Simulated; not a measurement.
# H3O (doublet): trial inputs and their diagnosis at distance H1–H2 along a hydrogen transfer = 1.179 Å

2 inputs are run for H3O (doublet) as typed; the log has to tell whether the result can be used and what must change.

Method: the settings change from run to run; program: unnamed code, Gaussian basis.

## (1) What is computed

The geometry derives from fragments relaxed apart (PBE0/def2-TZVP) and kept rigid, so it is no stationary point. A hydrogen atom is moved between rigid fragments.

4 atoms, charge 0, spin multiplicity 2.

Atoms are counted from 1 here; the program's logs count them from 0.

Bond lengths: H2–O3 1.062 Å, O3–H4 0.973 Å. Angles: H2–O3–H4 105.0°.

Coordinates:

```xyz
4
charge 0, multiplicity 2
H    -2.07934    0.04980    0.00000
H    -0.90034    0.04980    0.00000
O     0.16166    0.04980    0.00000
H     0.41352   -0.89015    0.00000
```

## (2) Try 1

File in.yaml:

```yaml
crystal:
  periodic: [false, false, false]
  atoms:
    - {symbol: H, position_ang: [-2.079336, 0.049803, 0.000000]}
    - {symbol: H, position_ang: [-0.900336, 0.049803, 0.000000]}
    - {symbol: O, position_ang: [0.161664, 0.049803, 0.000000]}
    - {symbol: H, position_ang: [0.413523, -0.890147, 0.000000]}
basis:
  gaussian: {orbitals: 6-31G}
magnetization: {spin_polarized: false, initial_magnetization: 1}
correlation: {method: fic_mrcisd_q, electrons: outside_noble_gas, active_space: {window: {electrons: 3, orbitals: 3}, states: [{multiplicity: 2, weights: [0]}]}}
accuracy: high
```

Launch:

```
$ dft run in.yaml --threads 1 --pin off --events-out ev --progress --plain --max-ram 2393MiB
```

Output:

```text
Error: set 0 asks for 1 states and needs as many positive weights; it has [0.0]
```

It took 0.03 s on 1 thread of Arm Neoverse V1, shared host.

**Diagnosis.** The run was refused. The states' weights or spin are impossible. Cure: give positive weights and a multiplicity that fits.

## (3) Try 2

File in.yaml:

```yaml
crystal:
  periodic: [false, false, false]
  atoms:
    - {symbol: H, position_ang: [-2.079336, 0.049803, 0.000000]}
    - {symbol: H, position_ang: [-0.900336, 0.049803, 0.000000]}
    - {symbol: O, position_ang: [0.161664, 0.049803, 0.000000]}
    - {symbol: H, position_ang: [0.413523, -0.890147, 0.000000]}
basis:
  gaussian: {orbitals: 6-31G}
magnetization: {spin_polarized: false, initial_magnetization: 1}
correlation: {method: sc_nevpt2, electrons: outside_noble_gas}
accuracy: high
```

Launched as before.

Output:

```text
Error: this correlation method needs an active space: name one as the reference
```

It took 0.03 s on 1 thread of Arm Neoverse V1, shared host.

What is wrong: The run was refused. This method needs an active space and has none. To mend it, add an active_space block.

## (4) How the runs ended

```
try                level    ended                                           cause    time
  1  MRCISD+Q(3,3)/6-31G  refused      the states' weights or spin are impossible  0.03 s
  2    'sc_nevpt2'/6-31G  refused  this method needs an active space and has none  0.03 s
```

2 refused.
